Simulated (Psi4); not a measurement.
**[N2H5]+ (SMILES N[NH3+]): CCD/6-31++G(d,p) (density fitting, density fitting for correlation, Cartesian functions)**

What is the energy change on altering one bond length of [N2H5]+ at CCD/6-31++G** (density fitting, density fitting for correlation, Cartesian functions)? 

Program for the calculation: Psi4 1.11.

1 further run of the same task is left out (set aside as unsound or not needed).

**1. Starting point**

[N2H5]+: 7 atoms, total charge +1, spin state singlet. As SMILES, `N[NH3+]`. The shape is that of a GFN2-xTB optimisation.

Bond lengths: N1–N2 1.428 Å, N1–H3 1.016 Å, N1–H4 1.016 Å, N2–H5 1.036 Å, N2–H6 1.036 Å, N2–H7 1.042 Å. Angles: N1–N2–H5 108.0°, N1–N2–H6 108.0°, N1–N2–H7 116.6°, N2–N1–H3 112.3°, N2–N1–H4 112.3°, H5–N2–H6 106.9°, H5–N2–H7 108.4°, H6–N2–H7 108.4°, H3–N1–H4 109.8°.

**2. The energy at CCD/6-31++G(d,p) (density fitting, density fitting for correlation, Cartesian functions)**

h5n2.json

```json
{
  "schema_name": "qcschema_input",
  "schema_version": 1,
  "molecule": {
    "schema_name": "qcschema_molecule",
    "schema_version": 2,
    "symbols": ["N", "N", "H", "H", "H", "H", "H"],
    "geometry": [-0.82805909, -1.42014808, 0.07116709, 0.23083005, 1.05771751, -0.06855926, -0.41481378, -2.29647078, 1.72881595, -0.28797536, -2.52671501, -1.40213899, -0.3891324, 1.88694823, -1.73076236, -0.50606866, 2.11517045, 1.40588065, 2.19520035, 1.18349768, -0.00442196],
    "molecular_charge": 1,
    "molecular_multiplicity": 1
  },
  "driver": "energy",
  "model": {
    "method": "ccd",
    "basis": "6-31++G**"
  },
  "keywords": {
    "reference": "rhf",
    "scf_type": "df",
    "freeze_core": true,
    "cc_type": "df"
  }
}
```

Run with:

```sh
$ psi4 --qcschema h5n2.json -n 1 --memory 1600MB
```

stdout (excerpt; [...] marks lines left out):

```text
[...]
  Running in c1 symmetry.
[...]
  Nuclear repulsion =   47.739114320721136
[...]
  Multiplicity = 1
[...]
  Nalpha       = 9
  Nbeta        = 9
[...]
    Number of basis functions: 68
[...]
   @DF-RHF iter   1:  -111.45832109455216   -8.42769e-02   5.29844e-03 ADIIS/DIIS
[...]
   @DF-RHF iter  11:  -111.53577896574372   -1.06866e-11   5.95497e-09 DIIS
[...]
    Orbital Energies [Eh]
    ---------------------
    Doubly Occupied:
       1A    -15.965154     2A    -15.841788     3A     -1.595720
       4A     -1.329203     5A     -1.023929     6A     -1.008791
       7A     -0.933468     8A     -0.863205     9A     -0.673023
[...]
  @DF-RHF Final Energy:  -111.53577896574372
   => Energetics <=
    Nuclear Repulsion Energy =             47.7391143207211357
    One-Electron Energy =                -240.0812244388478121
    Two-Electron Energy =                  80.8063311523829526
    Total Energy =                       -111.5357789657437166
[...]
 Multipole Moments:
 ------------------------------------------------------------------------------------
     Multipole            Electronic (a.u.)      Nuclear  (a.u.)        Total (a.u.)
 ------------------------------------------------------------------------------------
 L = 1.  Multiply by 2.5417464519 to convert [e a0] to [Debye]
 Dipole X            :          0.0396728            0.8790310            0.9187038
 Dipole Y            :          0.2578503            0.5334479            0.7912982
 Dipole Z            :         -0.0172234           -0.0038463           -0.0210697
 Magnitude           :                                                    1.2126885
[...]
	DF-MP2 Total Energy (a.u.)         :  -111.89168893625610
[...]
```

The result, in JSON:

```text
{
 "driver": "energy",
 "model": {
  "method": "ccd",
  "basis": "6-31++G**"
 },
 "success": true,
 "return_result": -111.91578019263935,
 "properties": {
  "calcinfo_nbasis": 68,
  "calcinfo_nmo": 68,
  "calcinfo_nalpha": 9,
  "calcinfo_nbeta": 9,
  "calcinfo_natom": 7,
  "nuclear_repulsion_energy": 47.739114320721136,
  "return_energy": -111.91578019263935,
  "scf_one_electron_energy": -240.0812244388478,
  "scf_two_electron_energy": 80.80633115238295,
  "scf_dipole_moment": [0.9187037590047575, 0.7912981947550908, -0.02106971193945109],
  "scf_total_energy": -111.53577896574372,
  "scf_iterations": 11,
  "mp2_singles_energy": 0.0,
  "mp2_doubles_energy": -0.3559099705123925,
  "mp2_correlation_energy": -0.3559099705123856,
  "mp2_total_energy": -111.8916889362561
 }
}
```

Run time: 1.9 s. Hardware: 1 thread of AMD EPYC 9B45 (Zen 5), shared host; peak memory 0.24 GiB.

**3. The distorted shape**

calc.in

```
memory 1600 MB

molecule geom {
  1 1
  N
  N 1 r2
  H 1 r3 2 a3
  H 1 r4 3 a4 2 d4
  H 2 r5 1 a5 4 d5
  H 2 r6 5 a6 1 d6
  H 2 r7 5 a7 6 d7

  r2 = 1.427856
  r3 = 1.1176
  a3 = 112.29503
  r4 = 1.016077
  a4 = 109.8085
  d4 = 125.67625
  r5 = 1.036282
  a5 = 107.97343
  d5 = 60.36776
  r6 = 1.036323
  a6 = 106.93498
  d6 = -116.01374
  r7 = 1.042182
  a7 = 108.4434
  d7 = -116.74992
}

set basis 6-31++G**
set reference rhf
set scf_type df
set freeze_core true
set cc_type df

energy('ccd')
```

Run with:

```sh
$ psi4 -i calc.in -o calc.out -n 1
```

calc.out (excerpt; [...] marks lines left out):

```text
[...]
  Running in c1 symmetry.
[...]
  Nuclear repulsion =   47.309776778724441
[...]
  Multiplicity = 1
[...]
  Nalpha       = 9
  Nbeta        = 9
[...]
    Number of basis functions: 68
[...]
   @DF-RHF iter   1:  -111.45017801236961   -1.34185e-01   5.19183e-03 DIIS/ADIIS
[...]
   @DF-RHF iter  11:  -111.52617414721972   -1.27329e-11   6.57412e-09 DIIS
[...]
    Orbital Energies [Eh]
    ---------------------
    Doubly Occupied:
       1A    -15.963726     2A    -15.848273     3A     -1.591501
       4A     -1.314806     5A     -1.018354     6A     -1.006274
       7A     -0.926284     8A     -0.842102     9A     -0.668981
[...]
  @DF-RHF Final Energy:  -111.52617414721972
   => Energetics <=
    Nuclear Repulsion Energy =             47.3097767787244408
    One-Electron Energy =                -239.3113005763712238
    Two-Electron Energy =                  80.4753496504270487
    Total Energy =                       -111.5261741472197201
[...]
 Multipole Moments:
 ------------------------------------------------------------------------------------
     Multipole            Electronic (a.u.)      Nuclear  (a.u.)        Total (a.u.)
 ------------------------------------------------------------------------------------
 L = 1.  Multiply by 2.5417464519 to convert [e a0] to [Debye]
 Dipole X            :          0.0585770           -0.5305780           -0.4720010
 Dipole Y            :         -0.0663436            0.3548149            0.2884714
 Dipole Z            :          0.2604215            0.8044180            1.0648395
 Magnitude           :                                                    1.1999516
[...]
	DF-MP2 Total Energy (a.u.)         :  -111.88439680007144
[...]
```

Run time: 1.8 s. Hardware: 1 thread of AMD EPYC 9B45 (Zen 5), shared host; peak memory 0.24 GiB.

**4. Summary of results**

Level: CCD/6-31++G** (density fitting, density fitting for correlation, Cartesian functions), 2 core orbitals frozen.

| quantity | value |
| --- | --- |
| first shape: total energy | -111.91578 Eh |
| first shape: HOMO energy (Hartree–Fock orbitals) | -18.31 eV |
| first shape: LUMO energy (Hartree–Fock orbitals) | -3.63 eV |
| first shape: HOMO–LUMO gap (Hartree–Fock orbitals) | 14.69 eV |
| first shape: correlation energy (2 core orbitals frozen) | -380.0 mEh |
| distorted shape: total energy | -111.90840 Eh |
| distorted shape: HOMO energy (Hartree–Fock orbitals) | -18.20 eV |
| distorted shape: LUMO energy (Hartree–Fock orbitals) | -3.62 eV |
| distorted shape: HOMO–LUMO gap (Hartree–Fock orbitals) | 14.59 eV |
| distorted shape: correlation energy (2 core orbitals frozen) | -382.2 mEh |
| energy change with the N1–H3 bond stretched from 1.016 to 1.118 Å | 0.201 eV |

In words: With the N1–H3 bond stretched from 1.016 to 1.118 Å the energy rises by 0.20 eV (4.6 kcal/mol). The first shape isn't relaxed at this level, so the change isn't measured from a minimum.
